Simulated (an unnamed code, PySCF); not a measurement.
System: C$_{4}$F$_{5}$, net charge 0, doublet state. It need not be the lowest isomer of its formula. SMILES: FC(C(=C(F)F)F)=[C]F
Coordinates optimised at B3LYP-D3(BJ)/def2-TZVP (unnamed code):
```xyz
9

F      2.4611     0.3029    -1.7882
C      1.2700     0.1724    -1.2897
C      0.8491    -0.4505    -0.2071
F      1.7087    -1.1545     0.5751
C     -0.5319    -0.4324     0.2295
F     -1.1408    -1.6313     0.3513
C     -1.2364     0.6582     0.5197
F     -2.5028     0.6352     0.8631
F     -0.7601     1.8827     0.4972
```
Charge 0, spin multiplicity 2.
Markedly spin-contaminated UHF reference, which strains HF, MP2 and, less, CCSD(T): F[C]=C(F)C(F)=C(F)F.

Wanted: enthalpy of formation at 298 K (from the atomisation energy, B3LYP-D3(BJ)/def2-TZVP harmonic zero-point and thermal terms from PySCF, and the atoms' enthalpies of formation in the G2/97 table; no spin-orbit terms, and no core term in the frozen-core levels), in kcal/mol. Cores are frozen in the correlated levels unless marked. Open shells are spin-unrestricted. No spin-orbit coupling. Non-relativistic. The coupled-cluster limit lacks core correlation, which all-electron functionals hold. CBS marks a two-point X^-3 extrapolation of the correlation energy; Hartree-Fock from the larger set. [CCSD(T)-MP2]/basis is that difference in the basis named.

| level | program | enthalpy of formation at 298 K (kcal/mol) | minus last row |
|---|---|---|---|
| HF-D3(BJ)/def2-TZVPD | PySCF + dftd3 | 163.2 | 286.5 |
| B97M-V/def2-TZVPD | unnamed code | -131.7 | -8.4 |
| B3LYP-D3(BJ)/def2-TZVPD | unnamed code + dftd3 | -125.7 | -2.4 |
| B3LYP-D4/def2-TZVPD | unnamed code + dftd4 | -125.9 | -2.6 |
| r2SCANh/def2-TZVPD | unnamed code | -127.3 | -4.0 |
| r2SCAN0-D4/def2-TZVPD | unnamed code + dftd4 | -104.4 | 18.9 |
| CAM-B3LYP-D3(BJ)/def2-TZVPD | unnamed code + dftd3 | -135.0 | -11.7 |
| B2PLYP-D3(BJ)/def2-TZVPD | unnamed code + dftd3 | -120.9 | 2.4 |
| MP2/6-31G* | unnamed code | -100.4 | 22.9 |
| RI-MP2/CBS(cc-pVTZ,cc-pVQZ)+[CCSD(T)-MP2]/cc-pVDZ | unnamed code | -123.3 | 0.0 |
